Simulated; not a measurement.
# Relaxing curium (dhcp)

The calculation used DFT, PBEsol, plane waves (420 eV) with PAW, scalar-relativistic. The PAW files were generated under PBE, with cores re-solved for the functional.

k-point mesh 11×11×3, Fermi-Dirac smearing 0.05 eV, starting moments 7.00 ×4 μB. The volume is held at 95.0 % of the element's usual volume; shape and atoms relax.

Starting structure:

```
Cm
1.0
     3.42862    0.00000    0.00000
    -1.71431    2.96927    0.00000
     0.00000    0.00000   11.19787
Cm
4
Direct
  0.00000 0.00000 0.00000
  0.00000 0.00000 0.50000
  0.33333 0.66667 0.25000
  0.66667 0.33333 0.75000
```

Question: What cell and pressure does it end with?

Answer: P6_3/mmc (spin ignored) with a = 3.438 Å, c = 11.138 Å (c/a = 3.240), at -1.2 GPa.

Question: How much energy does the relaxation gain?

Answer: 0.3 meV per atom.

Question: Which magnetic state does it end in?

Answer: ferromagnetic, net 6.90 μB per atom; moments 6.74 ×2, 6.71 ×2 μB.

The f occupation was not exhaustively searched.

Cost: the PBEsol relaxation behind this (4 atoms in its input) took 23 s of wall time on 4 threads (processor not recorded). The program was a development build.
